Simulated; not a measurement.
Results of HSE06 (plane waves, PAW) for diamond.

An unreconstructed (1×1) slab of the (100) face, in its r²SCAN geometry and not relaxed further under HSE06, was run without spin polarisation. It has 12 atoms, two equal faces of 6.338 Å² each and an energy of -3002.8717 eV. A bulk cell of 4 atoms with the same orientation and in-plane k mesh has -1003.5404 eV. Energies are extrapolated to zero smearing.

Numerical settings: plane-wave cutoff 500 eV, 8×8×1 k mesh (along the axes of the cell as run), gaussian smearing 0.02 eV, scalar-relativistic PAW data made under PBE.

Worked out: γ = (E_slab − N E_bulk per atom)/2A = [-3002.8717 − 12 × (-1003.5404/4)]/(2 × 6.338) = 0.6114 eV/Å². With 16.022 J/m² per eV/Å² this is 9.80 J/m², or 3.87 eV per surface cell and face. This is the value for the ideal face with its dangling bonds: the real clean surface lowers its energy by forming dimers (2×1), and spin polarisation, not tried here, could also lower that of the 1×1 face.

Note: the run warned that its exchange threshold was loose for the stress.
